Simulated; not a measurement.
System: CH3, charge 0, doublet. CH3 (SMILES [CH3], doublet).
B3LYP-D3(BJ)/def2-TZVP minimum from the program:
```
C
H 1 1.0789
H 1 1.0789 2 120.00
H 1 1.0789 2 120.00 3 -180.00
```
Charge 0, spin multiplicity 2.

Total energies in hartree. Radicals and triplets start from unrestricted determinants; spin-orbit coupling is neglected. Correlated methods leave the cores frozen. No relativity. For partners of very few electrons the exact lower level stands in for a higher one.

```csv
species,HF/cc-pVTZ,CCSD(T)/cc-pVTZ,HF/cc-pVQZ,CCSD(T)/cc-pVQZ,CCSDT(Q)/cc-pVQZ
"1: CH3 (SMILES [CH3], doublet)",-39.57748,-39.76098,-39.58026,-39.77245,-39.77302
2: C (triplet),-37.69157,-37.78076,-37.69331,-37.78654,-37.78704
3: H (doublet),-0.49981,-0.49981,-0.49995,-0.49995,-0.49995
```

Task: Work out the enthalpy of formation at 298 K (by atomisation, with harmonic B3LYP-D3(BJ) thermal terms and the atoms' measured values of the G2/97 table; no spin-orbit terms) in kcal/mol: take Hartree-Fock from cc-pVQZ, extrapolate the CCSD(T) correlation energy as X^-3 (X = 3, 4), and add CCSDT(Q) - CCSD(T) in cc-pVQZ. The further terms named in the bracket sum to +0.54620 hartree. 1 hartree = 627.51 kcal/mol.

Result: 
Species 1: correlation (64·(-0.19219) - 27·(-0.18350))/37 = -0.19853; step -0.00057; E1 = -39.58026 + (-0.19853) + (-0.00057) = -39.77936
Species 2: correlation (64·(-0.09323) - 27·(-0.08919))/37 = -0.09618; step -0.00050; E2 = -37.69331 + (-0.09618) + (-0.00050) = -37.78999
Species 3: correlation (64·(0.00000) - 27·(0.00000))/37 = 0.00000; step +0.00000; E3 = -0.49995 + (0.00000) + (+0.00000) = -0.49995
+1·E1 -1·E2 -3·E3 +0.54620 = 0.05668 hartree = 35.6 kcal/mol. Measured: 35.0 kcal/mol, 146.5 kJ/mol (Active Thermochemical Tables 1.112 (ions: stationary electron), as tabulated in the package chemicals); atomic spin-orbit terms, which the calculations lack, would raise the computed values. The composite differs from it by +0.6 kcal/mol; core, relativistic and spin-orbit terms are not in it.
